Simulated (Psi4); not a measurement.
# H3O+ (SMILES [OH3+]): PBE/def2-TZVP (sweep point 4)

What is the vertical ionisation energy of H3O+ at PBE/def2-TZVP (sweep point 4)? 

Program for the calculation: Psi4 1.11.

4 further runs of the same task are left out: 4 set aside as unsound or not needed.

### 1 The system as given

H3O+ has 4 atoms, charge +1, and is taken as a singlet. As SMILES, `[OH3+]`. Geometry: relaxed at GFN2-xTB.

Bond lengths: O1–H2 0.983 Å, O1–H3 0.983 Å, O1–H4 0.984 Å. Angles: H2–O1–H3 112.0°, H2–O1–H4 112.0°, H3–O1–H4 112.0°.

### 2 A single-point energy at PBE/def2-TZVP (sweep point 4)

job.inp reads:

```
memory 1.6 GB

molecule molecule1 {
  1 1
  O      0.37048081    -0.11531109    -0.10752542
  H      0.40483603     1.73748979     0.03112379
  H     -0.78123168    -0.69281139    -1.44692550
  H      0.00591484    -0.92936731     1.52334602
  units au
  symmetry c1
}

set {
  reference rks
  puream true
  scf_type pk
  dft_radial_points 99
  dft_spherical_points 590
  d_convergence 1e-05
  e_convergence 1e-05
}

energy_value, wavefunction = energy("pbe/def2-TZVP", return_wfn=True)
```

On the command line:

```
psi4 -n 1 job.inp job.out
```

job.out:

```text
[...]
  Running in c1 symmetry.
[...]
  Nuclear repulsion =   13.886771319558083
[...]
  Multiplicity = 1
[...]
  Nalpha       = 5
  Nbeta        = 5
[...]
    Number of basis functions: 49
[...]
   @RKS iter   1:   -76.54734660418129    2.22590e-01   1.19558e-02 ADIIS/DIIS
[...]
   @RKS iter   6:   -76.65142751120253   -1.41802e-07   6.80684e-07 DIIS
[...]
    Orbital Energies [Eh]
    ---------------------
    Doubly Occupied:
       1A    -19.183311     2A     -1.360877     3A     -0.881453
       4A     -0.881352     5A     -0.685650
[...]
  @RKS Final Energy:   -76.65142751120253
   => Energetics <=
    Nuclear Repulsion Energy =             13.8867713195580826
    One-Electron Energy =                -128.4366149149471426
    Two-Electron Energy =                  47.2254993892470623
    DFT Exchange-Correlation Energy =      -9.3270833050605315
    Empirical Dispersion Energy =           0.0000000000000000
    VV10 Nonlocal Energy =                  0.0000000000000000
    Total Energy =                        -76.6514275112025274
[...]
 Multipole Moments:
 ------------------------------------------------------------------------------------
     Multipole            Electronic (a.u.)      Nuclear  (a.u.)        Total (a.u.)
 ------------------------------------------------------------------------------------
 L = 1.  Multiply by 2.5417464519 to convert [e a0] to [Debye]
 Dipole X            :          0.0068937           -0.6180902           -0.6111965
 Dipole Y            :         -0.0021492            0.1923788            0.1902296
 Dipole Z            :         -0.0019973            0.1793975            0.1774002
 Magnitude           :                                                    0.6642434
[...]
```

Wall time 2.5 s (1 thread of AMD EPYC 9R45 (Zen 5), shared host); peak memory 0.54 GiB.

### 3 Doublet [H3O]2+, same level

input.in reads:

```
memory 1600 MB

molecule {
  2 2
  O      0.37048081    -0.11531109    -0.10752542
  H      0.40483603     1.73748979     0.03112379
  H     -0.78123168    -0.69281139    -1.44692550
  H      0.00591484    -0.92936731     1.52334602
  units bohr
  symmetry c1
}

set basis def2-TZVP
set reference uks
set puream true
set scf_type pk
set dft_radial_points 99
set dft_spherical_points 590
set d_convergence 1e-05
set e_convergence 1e-05
set maxiter 150

result = energy('pbe')
print_variables()
```

On the command line:

```
psi4 -n 1 input.in input.out
```

input.out:

```text
[...]
  Running in c1 symmetry.
[...]
  Nuclear repulsion =   13.886771319558083
[...]
  Multiplicity = 2
[...]
  Nalpha       = 5
  Nbeta        = 4
[...]
    Number of basis functions: 49
[...]
   @UKS iter   1:   -75.73029965513504    1.03964e+00   3.05400e-03 ADIIS/DIIS
[...]
   @UKS iter   6:   -75.73971520077845   -2.41463e-07   3.80147e-06 DIIS
[...]
   @S^2 Observed:                7.522482394E-01
[...]
    Orbital Energies [Eh]
    ---------------------
    Alpha Occupied:
       1A    -19.783581     2A     -1.896481     3A     -1.377456
       4A     -1.377350     5A     -1.286543
    Alpha Virtual:
       6A     -0.641945     7A     -0.564955     8A     -0.564805
       9A     -0.309292    10A     -0.309290    11A     -0.308157
      12A     -0.244160    13A     -0.082816    14A     -0.082775
      15A     -0.040390    16A      0.240148    17A      0.240201
      18A      0.626931    19A      0.717747    20A      0.717772
      21A      0.800085    22A      1.006814    23A      1.006829
      24A      1.079495    25A      1.348744    26A      1.395267
[...]
  @UKS Final Energy:   -75.73971520077845
   => Energetics <=
    Nuclear Repulsion Energy =             13.8867713195580826
    One-Electron Energy =                -122.8411826989014060
    Two-Electron Energy =                  42.1539704492434666
    DFT Exchange-Correlation Energy =      -8.9392742706785935
    Empirical Dispersion Energy =           0.0000000000000000
    VV10 Nonlocal Energy =                  0.0000000000000000
    Total Energy =                        -75.7397152007784484
[...]
 Multipole Moments:
 ------------------------------------------------------------------------------------
     Multipole            Electronic (a.u.)      Nuclear  (a.u.)        Total (a.u.)
 ------------------------------------------------------------------------------------
 L = 1.  Multiply by 2.5417464519 to convert [e a0] to [Debye]
 Dipole X            :          0.0422472           -0.6180902           -0.5758430
 Dipole Y            :         -0.0132802            0.1923788            0.1790986
 Dipole Z            :         -0.0121572            0.1793975            0.1672403
 Magnitude           :                                                    0.6258122
[...]
```

Run time: 3.6 s. Hardware: 1 thread of AMD EPYC 9R45 (Zen 5), shared host; peak memory 0.54 GiB.

### 4 Results

At PBE/def2-TZVP (sweep point 4):

| quantity | value |
| --- | --- |
| singlet H3O+: total energy | -76.65143 Eh |
| singlet H3O+: HOMO energy | -18.66 eV |
| singlet H3O+: LUMO energy | -8.17 eV |
| singlet H3O+: HOMO–LUMO gap | 10.49 eV |
| doublet [H3O]2+: total energy | -75.73972 Eh |
| doublet [H3O]2+: HOMO energy (highest over α and β) | -35.01 eV |
| doublet [H3O]2+: LUMO energy (lowest over α and β) | -30.76 eV |
| doublet [H3O]2+: ⟨S²⟩ | 0.752 |
| vertical ionisation energy (to the doublet dication) | 24.809 eV |

What this shows: The vertical ionisation energy comes to 24.81 eV (572 kcal/mol). −ε(HOMO) before ionisation, 18.66 eV, is 6.15 eV below this ionisation energy.
